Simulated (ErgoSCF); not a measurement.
# C2H4N2O2 (oxamide): HF/6-31G(d) (spherical functions)

What is the vertical singlet–triplet gap of C2H4N2O2 (oxamide) at HF/6-31G* (spherical functions)? 

The results are computed with ErgoSCF 3.8.

2 further runs of the same task are left out: 2 set aside as unsound or not needed. Runs told in other sessions of the task aren't counted.

### Step 1. The molecule

The species is C2H4N2O2 (10 atoms), meant as a singlet with charge 0. As SMILES, `NC(=O)C(N)=O`. The coordinates come from a PBE0-D4/def2-TZVP relaxation. This is one conformer, not always the lowest.

Bond lengths: N1–C2 1.336 Å, C2–O3 1.215 Å, C2–C4 1.541 Å, C4–N5 1.336 Å, C4–O6 1.215 Å, N1–H7 1.004 Å, N1–H8 1.007 Å, N5–H9 1.004 Å, N5–H10 1.007 Å. Some angles: N1–C2–O3 126.7°, N1–C2–C4 111.6°, O3–C2–C4 121.7°, C2–C4–N5 111.6°, C2–C4–O6 121.7°, N5–C4–O6 126.7°, C2–N1–H7 120.3°, C2–N1–H8 118.0°, C4–N5–H9 120.3°, C4–N5–H10 118.0°.

### Step 2. A single-point energy at HF/6-31G(d) (spherical functions)

File input.xyz:

```xyz
10

N     -0.153070    -1.753170    -0.204930
C      0.489860    -0.586440    -0.099470
O      1.691220    -0.413040    -0.146960
C     -0.489870     0.586440     0.099420
N      0.153080     1.753140     0.205140
O     -1.691240     0.413070     0.146690
H      0.360830    -2.605300    -0.338200
H     -1.158670    -1.745250    -0.146670
H     -0.360840     2.605290     0.338200
H      1.158680     1.745240     0.146770
```

File job.ego:

```
# C2H4N2O2, HF
set_nthreads(1)
scf.use_diagonalization = 1
basis = "6-31G*"
tmpdir = "."
scf.max_number_of_iterations = 120
scf.output_mulliken_pop = 1
molecule "input.xyz"
run "HF"
```

The basis set 6-31G* is read from a file made from the Basis Set Exchange's data (not shown).

Launch:

```sh
$ ergo job.ego
```

The program printed:

```text
[...]
INSC SCF_general constructor, number of basis functions: 92
[...]
INSC Energy   1 =       -148.04702304127
[...]
INDE E_LUMO =          0.11972611038
[...]
INSC Energy  16 =       -336.72205583073  ( diff     -0.000000000001364 )
[...]
RESC CONVERGED after  16 iterations.
RESC FINAL ENERGY:       -336.72205583073
[...]
INSC SCF: dipole_moment_x [atomic units] =      -0.00001041
INSC SCF: dipole_moment_y [atomic units] =      -0.00000620
INSC SCF: dipole_moment_z [atomic units] =      -0.00002701
[...]
```

Wall time 79 s (1 thread of Arm Neoverse N1, shared host); peak memory 0.49 GiB.

### Step 3. The triplet, same level

File job.ego:

```
set_nthreads(1)
molecule_inline
N     -0.28926038    -3.31301115    -0.38726157
C      0.92570124    -1.10821099    -0.18797106
O      3.19594262    -0.78053248    -0.27771415
C     -0.92572014     1.10821099     0.18787657
N      0.28927928     3.31295446     0.38765842
O     -3.19598041     0.78058917     0.27720393
H      0.68186988    -4.92330347    -0.63910538
H     -2.18956897    -3.29804452    -0.27716613
H     -0.68188877     4.92328458     0.63910538
H      2.18958787     3.29802562     0.27735510
EOF
tmpdir = "."
scf.max_number_of_iterations = 120
scf.use_diagonalization = 1
scf.output_mulliken_pop = 1
spin_polarization = 2
basis = "6-31G*"
run "HF"
```

The basis set 6-31G* is read from a file made from the Basis Set Exchange's data (not shown).

Launch:

```sh
$ ergo job.ego
```

The program printed:

```text
[...]
INSC SCF_general constructor, number of basis functions: 92
[...]
INSC Energy   1 =       -148.07282409932
[...]
INDE E_LUMO =         -0.02873601464
[...]
INSC Energy  32 =       -336.55124320830  ( diff      0.000000072572334 )
[...]
RESC CONVERGED after  32 iterations.
RESC FINAL ENERGY:       -336.55124320830
RESC FINAL <S2> =          2.05781742481
[...]
INSC SCF: dipole_moment_x [atomic units] =      -0.00001951
INSC SCF: dipole_moment_y [atomic units] =       0.00000306
INSC SCF: dipole_moment_z [atomic units] =      -0.00009448
[...]
```

It took 4.2 min on 1 thread of Arm Neoverse N1, shared host; peak memory 0.49 GiB.

### Step 4. What came out

Level: HF/6-31G* (spherical functions).

| quantity | value |
| --- | --- |
| singlet: total energy | -336.72206 Eh |
| singlet: dipole moment | 0.00 D |
| triplet: total energy | -336.55124 Eh |
| triplet: dipole moment | 0.00 D |
| triplet: ⟨S²⟩ | 2.058 |
| vertical energy of the triplet above the singlet | 4.648 eV |

At this shape the triplet lies 4.65 eV (448 kJ/mol) above the singlet. Mulliken charges (singlet) run from -0.94 on N5 to +0.71 on C2.
